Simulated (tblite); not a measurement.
Calculated harmonic vibrations of the isolated species, GFN2-xTB (tblite), most abundant isotopes, no scaling. Errors from tens to a few hundred cm⁻¹ against measured bands are possible. Modes of hydrogen on phosphorus can be 10 to 20 % off. One conformer each. Thermal functions are those of the rigid rotor and harmonic oscillator, without mixing of conformers.

Task: Order these by their heat capacity Cp at 200 K, highest first (J/(mol K)).
A. `CCP1(=O)CCSCC1`
B. `CS(=O)(=O)[N-]S(C)(=O)=O`
C. `C=C1C=C1`
D. `[PH-]CP`
E. `FC1=C[P@]1(=S)C1=CC=CS1`

Result: A (129.9), B (126.5), E (121.7), D (61.8), C (50.0).

```
                  SMILES  atoms  mass (u)  symmetry number  modes under 300 cm⁻¹  ZPE (kJ/mol)  S translation (J/(mol K))  S rotation  S vibration      S     Cp
          CCP1(=O)CCSCC1     22    164.04                1                     8         474.5                      164.2       120.0         80.5  364.7  129.9
CS(=O)(=O)[N-]S(C)(=O)=O     15    171.97                2                     8         252.7                      164.8       112.3         71.9  348.9  126.5
   FC1=C[P@]1(=S)c1cccs1     14    189.95                1                     7         210.9                      166.0       124.8         85.0  375.8  121.7
                 [PH-]CP      8     78.99                1                     3         136.1                      155.0        99.0         18.4  272.4   61.8
                C=C1C=C1      8     52.03                2                     0         156.1                      149.8        85.8          6.4  242.0   50.0
```

Entropies and Cp are for 200 K and 1 bar.

Timing: of two of the runs behind this (GFN2-xTB harmonic vibrations; inputs of 8 to 22 atoms), the shorter took 0.2 s of wall time and the longer 1.7 s, on one thread of Arm Neoverse N1. The hosts were shared, so the times are rough.
